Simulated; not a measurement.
Input file:

```yaml
crystal:
  periodic: [false, false, false]
  atoms:
    - {symbol: As, position_ang: [0.000118, -0.331897, 0.267372]}
    - {symbol: Se, position_ang: [0.000093, -0.300338, -2.427485]}
    - {symbol: H, position_ang: [0.000051, 1.182196, 0.357426]}
    - {symbol: H, position_ang: [-0.000263, -0.549962, 1.802686]}
basis:
  gaussian: {orbitals: cc-pVDZ}
magnetization: {spin_polarized: false, initial_magnetization: 3}
correlation: {method: sc_nevpt2, electrons: valence, active_space: {window: {electrons: 5, orbitals: 5}, states: [{multiplicity: 4, irrep: Sigma, weights: [1]}]}}
scf: {lower_state_search: full}
```

```sh
$ dft run in.yaml --threads 1 --pin off --events-out ev --progress --plain --max-ram 2393MiB
```

Q: How does this run end?

A: Stopped by an error. The input was made wrong on purpose (irrep not in the group), so the run isn't a sound calculation of what was asked.
```
1269 factors; integrals over basis functions are off by at most 2.5e-7 eV
mean field evaluation 1: about -126125.8216 eV, gradient 8.4e0 eV
mean field evaluation 2: about -126125.8454 eV, gradient 8.4e0 eV
mean field evaluation 4: about -126126.7945 eV, gradient 1.8e0 eV
mean field evaluation 8: about -126126.8580 eV, gradient 4.3e-1 eV
mean field evaluation 16: about -126121.7756 eV, gradient 1.9e1 eV
mean field evaluation 32: about -126126.7104 eV, gradient 1.4e0 eV
mean field evaluation 64: about -126126.8627 eV, gradient 5.2e-2 eV
mean field evaluation 96: about -126100.6119 eV, gradient 3.2e1 eV
mean field evaluation 128: about -126126.7928 eV, gradient 5.6e-1 eV
mean field evaluation 160: about -126126.7726 eV, gradient 2.3e-4 eV
mean field evaluation 192: about -126126.7726 eV, gradient 1.0e-3 eV
mean field evaluation 224: about -126126.7717 eV, gradient 2.1e-1 eV
mean field evaluation 256: about -126126.7700 eV, gradient 2.0e-1 eV
mean field -126126.86439586 eV, -4635.0767746886 hartree, gradient 6.7e-6 eV, S^2 3.750000; 14 other end points of the search recorded, 0 dependent functions left out
reference -126126.86439586 eV, -4635.0767746886 hartree; 36, 33 occupied and 28, 31 virtual orbitals, 1269 factors
Error: the irrep Sigma is not accepted for these orbitals, which take A, or 1 to 1
```

Run time: the calculation behind this (4 atoms in its input) lasted 15 s of wall time on one thread of Arm Neoverse V2. The host was shared, so the time is rough. The program was a development build.
